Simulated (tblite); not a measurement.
Species: trifluoromethoxide anion, CF3O (charge -1).
SMILES: `[O-]C(F)(F)F`

Computed values, GFN2-xTB/tblite, gas phase, harmonic and unscaled. The method is semi-empirical: single wavenumbers can be off by several per cent or more.

Harmonic wavenumbers (cm⁻¹): 366.3, 366.8, 509.7, 510.3, 527.2, 752.7, 753.2, 759.5, 1723.4.

A = 5643, B = 5640, C = 5605 MHz; mass 84.990 u (most abundant isotopes); point group C3v, symmetry number 3.

Q: What is the zero-point energy?

A: ½Σν̃ = 3135 cm⁻¹ = 8.96 kcal/mol.

Q: What is S at 500 K and 1 bar for an ideal gas of classical rigid rotors and harmonic oscillators?

A: Translation 41.83, rotation 24.36, vibration 10.54: S = 76.7 cal/(mol K).

Q: And Cp and H(500 K) − H(0)?

A: Cp = 20.98 cal/(mol K), of which vibrations give 13.03 (their classical limit is 9 R = 17.9); H(500 K) − H(0) = 7.26 kcal/mol without the zero-point energy, 3.28 from vibrations.

Q: What must be added to the electronic energy to get the Gibbs energy at 500 K and 1 bar?

A: ZPE + [H(500 K) − H(0)] − T·S = 8.96 + 7.26 − 38.36 = -22.14 kcal/mol.

Q: How do the functions run with temperature in this model?

A: 
| T (K) | S (cal/(mol K)) | Cp (cal/(mol K)) | H − H(0) (kcal/mol) | G − H(0) (kcal/mol) | ln q(vib) |
| --- | --- | --- | --- | --- | --- |
| 100 | 53.6 | 8.7 | 0.81 | -4.55 | 0.01 |
| 200 | 60.9 | 13.1 | 1.89 | -10.29 | 0.24 |
| 300 | 67.0 | 16.9 | 3.41 | -16.69 | 0.72 |
| 800 | 87.2 | 23.4 | 13.97 | -55.79 | 3.90 |
| 1000 | 92.5 | 24.2 | 18.74 | -73.78 | 5.05 |

q(vib) and H(0) count from the zero-point level.

Q: Which modes carry the vibrational entropy at 500 K?

A: 366.3 cm⁻¹: 1.97; 366.8 cm⁻¹: 1.97; 509.7 cm⁻¹: 1.40; 510.3 cm⁻¹: 1.39; 527.2 cm⁻¹: 1.34; 752.7 cm⁻¹: 0.80 cal/(mol K); the other 3 give 1.67 together.

Time and hardware: the GFN2-xTB harmonic vibrations run behind this (5 atoms in its input) needed 0.08 s (wall time) on one thread of Intel Xeon Platinum 8259CL. The host was shared with other jobs.
